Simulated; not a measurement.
Input:

Input:
```yaml
crystal:
  periodic: [false, false, false]
  atoms:
    - {symbol: C, position_ang: [-0.07333892, 0.62108440, 0.12511202]}
    - {symbol: O, position_ang: [0.04964478, -0.69228382, -0.18453082]}
    - {symbol: H, position_ang: [-1.17755159, 0.85327864, 0.11267856]}
    - {symbol: H, position_ang: [0.62329492, -1.20666677, 0.43207005]}
    - {symbol: H, position_ang: [0.46134704, 0.96838311, 1.00345248]}
    - {symbol: H, position_ang: [0.13578494, 1.19676917, -0.82262667]}
basis:
  gaussian:
    orbitals: def2-SVP
hamiltonian:
  xc: {name: PBE0}
total_charge: 1
magnetization: {spin_polarized: true, initial_magnetization: 1}
```

Problem. What final total energy does it print?

Solution. -115.11616 Eh (PBE0/def2-SVP). The basis has 48 functions.
